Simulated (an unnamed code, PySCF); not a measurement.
Wanted: the gas-phase enthalpy of formation of C=C1CC1 at 298 K. Reaction (SMILES): C=C1CC1 + 4 C (CH4) → C=C (C2H4) + 3 CC (C2H6) [ethane]; bond separation energy.

Each molecule is optimised on its own at B3LYP-D3(BJ)/def2-TZVP (unnamed code). Correlated levels leave the core frozen unless marked. UHF or UKS for open shells. No spin-orbit coupling. Non-relativistic. CBS marks a two-point X^-3 extrapolation of the correlation energy; Hartree-Fock from the larger set. The bracket is a focal-point correction in the basis named. Thermal terms are rigid-rotor harmonic-oscillator values from B3LYP-D3(BJ) frequencies (PySCF) at 298.15 K and 1 atm. 1 Eh = 627.5095 kcal/mol. PBE is always shown; the other two functionals were drawn at random. The atomisation route leaves out scalar relativity and anharmonic zero-point terms, the atoms' spin-orbit terms, and in the frozen-core level the core correlation. Atomic data: G2/97 table in ASE.

Tabulated enthalpies of formation of the partners: C (CH4) -17.8 kcal/mol, ATcT 1.112; C=C (C2H4) 12.6 kcal/mol, ATcT 1.112; CC (C2H6) -20.0 kcal/mol, ATcT 1.112. G2/97 and CRC values are older and not checked against later work.

| level | computed ΔH of the reaction (kcal/mol) | ΔHf by atomisation and measured atoms (kcal/mol) |
|---|---|---|
| PBE/def2-TZVPD (unnamed code) | -18.5 | 21.3 |
| wB97M-V/def2-TZVPD (unnamed code) | -22.0 | 44.4 |
| wB97X-V/def2-TZVPD (unnamed code) | -22.6 | 46.0 |
| RI-MP2/CBS(cc-pVTZ,cc-pVQZ)+[CCSD(T)-MP2]/cc-pVTZ (unnamed code) | -23.4 | 48.6 |

Task: Derive ΔHf from the reaction at each level, and compare how far the levels part by the two routes.

Result: 
The partners sum to 23.8 kcal/mol (products minus other reactants), so ΔHf = (23.8 - ΔH):
- PBE/def2-TZVPD: 42.3; errors -5.6 by the reaction, -26.6 by atomisation
- wB97M-V/def2-TZVPD: 45.8; errors -2.1 by the reaction, -3.5 by atomisation
- wB97X-V/def2-TZVPD: 46.4; errors -1.5 by the reaction, -1.9 by atomisation
- RI-MP2/CBS(cc-pVTZ,cc-pVQZ)+[CCSD(T)-MP2]/cc-pVTZ: 47.2; errors -0.7 by the reaction, +0.7 by atomisation
All levels span 4.9 kcal/mol by the reaction and 27.3 by atomisation; without PBE they span 1.4 and 4.2. The errors are against the measured 47.9 kcal/mol (G2/97 table).
